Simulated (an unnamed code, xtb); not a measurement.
**C4H4O2: 6 structures ranked**

6 gas-phase structures of C4H4O2, from a drawn sample of its isomers (lower ones may exist). Each was relaxed with GFN2-xTB; where two conformers were screened, the lower at r2SCAN-D4/def2-SVP is listed:

A. `O=C1CCC1=O`, a singlet
B. `C#CCC(=O)O`, a singlet
C. `C=C=CC(=O)O`, a singlet
D. `Oc1ccoc1`, a singlet
E. `CC#CC(=O)O`, a singlet
F. `C=C1CC(=O)O1`, a singlet

Q: Estimate their order in r2SCAN-D4/def2-SVP energy at these geometries, lowest first.

A: Calculated order at r2SCAN-D4/def2-SVP: F (0.000), D (0.008), C (0.185), A (0.269), E (0.366), B (0.606) eV. Less than 1 kcal/mol parts F and D, so the order within that pair means little.

Energies above the lowest of each column, in eV; the last columns are at B3LYP/def2-SVP geometries (a dash: not run or not comparable):

| structure | GFN2-xTB | HF/STO-3G | r2SCAN-D4/def2-SVP | B3LYP/def2-SVP | CCSD(T)/def2-SVP + ΔMP2/def2-TZVPP |
| --- | --- | --- | --- | --- | --- |
| F | 0.602 | 0.294 | 0.000 | 0.000 | 0.000 |
| D | 0.000 | 0.000 | 0.008 | 0.042 | 0.056 |
| C | 1.225 | 2.000 | 0.185 | 0.105 | 0.138 |
| A | 1.036 | 0.143 | 0.269 | 0.235 | 0.251 |
| E | 1.054 | 1.401 | 0.366 | 0.252 | 0.233 |
| B | 1.281 | 1.638 | 0.606 | 0.470 | – |

CCSD(T)/def2-SVP + ΔMP2/def2-TZVPP puts F lowest of those it was run on; GFN2-xTB picks D, HF/STO-3G picks D. CCSD(T)/def2-SVP + ΔMP2/def2-TZVPP orders those it was run on as F (0.000), D (0.056), C (0.138), E (0.233), A (0.251) eV. Less than 1 kcal/mol parts E and A, so the order within that pair means little. Flexible structures stand in one conformer each, not always the lowest. Frequencies (B3LYP/def2-SVP) were run for A, C, D, E, F alone. The ΔMP2 step shifts differences by up to 0.166 eV, which makes them less sure. ΔMP2 is the change of the MP2 energy from the smaller to the larger basis.

Over these structures GFN2-xTB departs from r2SCAN-D4/def2-SVP by 0.220 eV on average once a common shift is removed. The r2SCAN-D4/def2-SVP energy: about 2 s on a shared host (unnamed code).

Hardware used for the timed runs behind this: 2 threads of Intel Xeon at 2.7 GHz. The machines were shared, and the unnamed code was a development build.
